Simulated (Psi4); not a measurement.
**CH5Al (SMILES [CH3][AlH2]): MP2/aug-cc-pVQZ (density fitting, density fitting for correlation, sweep point 3)**

What is the vertical ionisation energy of CH5Al at MP2/aug-cc-pVQZ (density fitting, density fitting for correlation, sweep point 3)? 

Program for the calculation: Psi4 1.11.

### 1 Starting point

CH5Al has 7 atoms, charge 0, and is taken as a singlet. SMILES: `[CH3][AlH2]`. Geometry: relaxed at PBE0-D4/def2-TZVP.

Bond lengths: C1–Al2 1.950 Å, C1–H3 1.093 Å, C1–H4 1.097 Å, C1–H5 1.093 Å, Al2–H6 1.590 Å, Al2–H7 1.590 Å. Angles: C1–Al2–H6 120.6°, C1–Al2–H7 120.6°, Al2–C1–H3 112.6°, Al2–C1–H4 109.5°, Al2–C1–H5 112.5°, H6–Al2–H7 118.8°, H3–C1–H4 106.7°, H3–C1–H5 108.6°, H4–C1–H5 106.6°.

### 2 The energy at MP2/aug-cc-pVQZ (density fitting, density fitting for correlation, sweep point 3)

Input file ch5al.in:

```
memory 1.6 GB

molecule {
  0 1
  C     -0.448500    -0.695600    -0.355500
  Al     0.562900     0.778300     0.424700
  H     -1.063100    -1.219600     0.380800
  H     -1.134400    -0.306400    -1.118200
  H      0.193400    -1.425500    -0.855600
  H      0.016000     1.549300     1.703400
  H      1.934800     1.251600    -0.225400
  units angstrom
  symmetry c1
}

set basis aug-cc-pVQZ
set puream true
set scf_type df
set num_frozen_docc 6

energy("mp2")
```

Started as:

```bash
$ psi4 ch5al.in ch5al.out -n 1
```

ch5al.out:

```text
[...]
  Running in c1 symmetry.
[...]
  Nuclear repulsion =   50.618451726653156
[...]
  Multiplicity = 1
[...]
  Nalpha       = 12
  Nbeta        = 12
[...]
    Number of basis functions: 394
[...]
   @DF-RHF iter   1:  -282.60682374335329   -7.50463e-01   1.11007e-03 ADIIS/DIIS
[...]
   @DF-RHF iter   9:  -282.71263854214624   -1.38300e-10   5.64470e-09 DIIS
[...]
    Orbital Energies [Eh]
    ---------------------
    Doubly Occupied:
       1A    -58.456229     2A    -11.191938     3A     -4.873960
       4A     -3.189802     5A     -3.186366     6A     -3.186118
       7A     -0.920967     8A     -0.548113     9A     -0.544903
      10A     -0.539743    11A     -0.419882    12A     -0.409873
[...]
  @DF-RHF Final Energy:  -282.71263854214624
   => Energetics <=
    Nuclear Repulsion Energy =             50.6184517266531557
    One-Electron Energy =                -491.7263884319490899
    Two-Electron Energy =                 158.3952981631497039
    Total Energy =                       -282.7126385421462373
[...]
 Multipole Moments:
 ------------------------------------------------------------------------------------
     Multipole            Electronic (a.u.)      Nuclear  (a.u.)        Total (a.u.)
 ------------------------------------------------------------------------------------
 L = 1.  Multiply by 2.5417464519 to convert [e a0] to [Debye]
 Dipole X            :          1.2747236           -1.4049734           -0.1302499
 Dipole Y            :          1.7254315           -1.9307177           -0.2052862
 Dipole Z            :          1.0084678           -1.1061640           -0.0976963
 Magnitude           :                                                    0.2620153
[...]
```

Wall time 9 s (1 thread of AMD EPYC 9R45 (Zen 5), shared host); peak memory 1.2 GiB.

### 3 The doublet cation, same level

Input file job.in:

```
memory 1.6 GB

molecule mol {
  1 2
  C     -0.448500    -0.695600    -0.355500
  Al     0.562900     0.778300     0.424700
  H     -1.063100    -1.219600     0.380800
  H     -1.134400    -0.306400    -1.118200
  H      0.193400    -1.425500    -0.855600
  H      0.016000     1.549300     1.703400
  H      1.934800     1.251600    -0.225400
  symmetry c1
}

set basis aug-cc-pVQZ
set reference uhf
set puream true
set scf_type df
set num_frozen_docc 6
set maxiter 150

e, wfn = energy("mp2", return_wfn=True)
print_variables()
```

Started as:

```bash
$ psi4 -i job.in -o job.out -n 1
```

job.out:

```text
[...]
  Running in c1 symmetry.
[...]
  Nuclear repulsion =   50.618451726653156
[...]
  Multiplicity = 2
[...]
  Nalpha       = 12
  Nbeta        = 11
[...]
    Number of basis functions: 394
[...]
   @DF-UHF iter   1:  -282.19309787890791   -3.36737e-01   1.13982e-03 DIIS/ADIIS
[...]
   @DF-UHF iter  13:  -282.33468998760463   -6.13340e-11   5.65584e-09 DIIS
[...]
   @S^2 Observed:                8.437410608E-01
[...]
    Orbital Energies [Eh]
    ---------------------
    Alpha Occupied:
       1A    -58.744459     2A    -11.382696     3A     -5.159945
       4A     -3.478052     5A     -3.473467     6A     -3.469220
       7A     -1.106226     8A     -0.895788     9A     -0.822485
      10A     -0.724342    11A     -0.721099    12A     -0.631063
    Alpha Virtual:
      13A     -0.166939    14A     -0.102654    15A     -0.092810
      16A     -0.086770    17A     -0.076739    18A     -0.064130
      19A     -0.057529    20A     -0.048927    21A     -0.046997
      22A     -0.041998    23A     -0.036784    24A     -0.029096
      25A     -0.027201    26A     -0.020308    27A     -0.014273
[...]
  @DF-UHF Final Energy:  -282.33468998760463
   => Energetics <=
    Nuclear Repulsion Energy =             50.6184517266531557
    One-Electron Energy =                -485.6942936668206130
    Two-Electron Energy =                 152.7411519525628023
    Total Energy =                       -282.3346899876046336
  UHF NO Occupations:
  HONO-2 :   10  A 1.9994351
  HONO-1 :   11  A 1.9526415
[...]
 Multipole Moments:
 ------------------------------------------------------------------------------------
     Multipole            Electronic (a.u.)      Nuclear  (a.u.)        Total (a.u.)
 ------------------------------------------------------------------------------------
 L = 1.  Multiply by 2.5417464519 to convert [e a0] to [Debye]
 Dipole X            :          2.1545358           -1.4049734            0.7495624
 Dipole Y            :          3.0367795           -1.9307177            1.1060617
 Dipole Z            :          1.6818063           -1.1061640            0.5756422
 Magnitude           :                                                    1.4548472
[...]
```

Run time: 14 s. Hardware: 1 thread of AMD EPYC 9R45 (Zen 5), shared host; peak memory 1.2 GiB.

### 4 Summary of results

Level: MP2/aug-cc-pVQZ (density fitting, density fitting for correlation, sweep point 3), 6 core orbitals frozen.

| quantity | value |
| --- | --- |
| singlet CH5Al: total energy | -283.00238 Eh |
| singlet CH5Al: HOMO energy (Hartree–Fock orbitals) | -11.15 eV |
| singlet CH5Al: LUMO energy (Hartree–Fock orbitals) | 0.51 eV |
| singlet CH5Al: HOMO–LUMO gap (Hartree–Fock orbitals) | 11.67 eV |
| singlet CH5Al: correlation energy (6 core orbitals frozen) | -289.7 mEh |
| doublet cation: total energy | -282.59468 Eh |
| doublet cation: HOMO energy (Hartree–Fock orbitals) (highest over α and β) | -16.43 eV |
| doublet cation: LUMO energy (Hartree–Fock orbitals) (lowest over α and β) | -9.22 eV |
| doublet cation: correlation energy (6 core orbitals frozen) | -260.0 mEh |
| doublet cation: ⟨S²⟩ of the reference determinant | 0.844 |
| vertical ionisation energy (to the doublet cation) | 11.094 eV |

In words: Removing an electron at fixed nuclei costs 11.09 eV (1070 kJ/mol).
